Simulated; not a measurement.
acetone (C₃H₆O), SMILES CC(C)=O. Atoms are numbered in the order given.

```xyz
10

C     -0.0006    -0.6148    -1.2835
C      0.0018     0.1817     0.0000
C     -0.0006    -0.6148     1.2835
O      0.0054     1.3886     0.0000
H      0.8813    -1.2736    -1.3285
H     -0.8873    -1.2670    -1.3291
H      0.0021     0.0672    -2.1427
H      0.0021     0.0672     2.1427
H      0.8813    -1.2736     1.3285
H     -0.8873    -1.2670     1.3291
```

Geometry optimised at PBE0-D3(BJ)/def2-SVP.

Two levels are set side by side: PBE-D3(BJ)/def2-SVP and PBE0-D3(BJ)/def2-SVP. Each level has its own optimised geometry; the coordinates shown are those of the second. Differences are taken from unrounded values.

```tsv
quantity	PBE0-D3(BJ)	PBE-D3(BJ)	PBE-D3(BJ) minus PBE0-D3(BJ)
mean bond length (Å)	1.203	1.213	0.009
bond C1–C2 (Å)	1.511	1.521	0.011
bond C2–C3 (Å)	1.511	1.521	0.011
bond C2–O4 (Å)	1.207	1.220	0.013
bond C1–H5 (Å)	1.102	1.110	0.009
bond C1–H6 (Å)	1.102	1.110	0.009
bond C1–H7 (Å)	1.097	1.105	0.008
bond C3–H8 (Å)	1.097	1.105	0.008
bond C3–H9 (Å)	1.102	1.110	0.009
bond C3–H10 (Å)	1.102	1.110	0.009
```

GGA bonds tend to be longer and softer than those of functionals with exact exchange. Differences between two approximate levels are no errors against the true value.
